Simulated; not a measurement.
Geometry (Å), basis def2-TZVPD:
```xyz
6

C     -1.13845     0.03740     0.00777
C      0.36641     0.29474     0.27211
N      1.31377    -0.27710    -0.21838
H     -1.30064    -0.77953    -0.72718
H     -1.64654    -0.22337     0.94359
H     -1.61694     0.94982    -0.36699
```

Output of a run of the program:

```
WARN dft: RAYON_NUM_THREADS=1 ignored (pool sized by the plan → 1); use --threads N
Functional definition: wB97X
integrals: 0.05 GiB planned
680 factors; their error is unknown
integrals: 0.08 GiB planned
241 factors; integrals over basis functions are off by at most 1.1e-5 eV
mean field: 0.53 GiB planned
mean field evaluation 1: about -3608.1938 eV, gradient 4.0e1 eV
mean field evaluation 2: about -3606.3038 eV, gradient 5.2e1 eV
mean field evaluation 4: about -3611.5194 eV, gradient 2.0e0 eV
mean field evaluation 8: about -3611.5344 eV, gradient 6.4e-2 eV
mean field evaluation 16: about -3611.5249 eV, gradient 5.8e-5 eV
mean field -3611.52490745 eV, -132.7210923695 hartree, gradient 3.1e-5 eV, S^2 0.000000; 0 other end points of the search recorded, 0 dependent functions left out
reference -3611.52487740 eV, -132.7210912650 hartree; 11, 11 occupied and 127, 127 virtual orbitals, 680 factors
Total energy: -3611.52487740 eV, -132.7210912650 hartree
```

Q: Write an input that produces this run.

A: This is not unique; one that fits is 
Input:
```yaml
crystal:
  periodic: [false, false, false]
  atoms:
    - {symbol: C, position_ang: [-1.13845260, 0.03739666, 0.00776867]}
    - {symbol: C, position_ang: [0.36640864, 0.29473530, 0.27211031]}
    - {symbol: N, position_ang: [1.31376936, -0.27710125, -0.21838474]}
    - {symbol: H, position_ang: [-1.30063927, -0.77953277, -0.72717943]}
    - {symbol: H, position_ang: [-1.64653840, -0.22336703, 0.94358929]}
    - {symbol: H, position_ang: [-1.61694412, 0.94981678, -0.36699056]}
basis:
  gaussian:
    orbitals: def2-TZVPD
hamiltonian:
  xc: {name: wB97X}
```
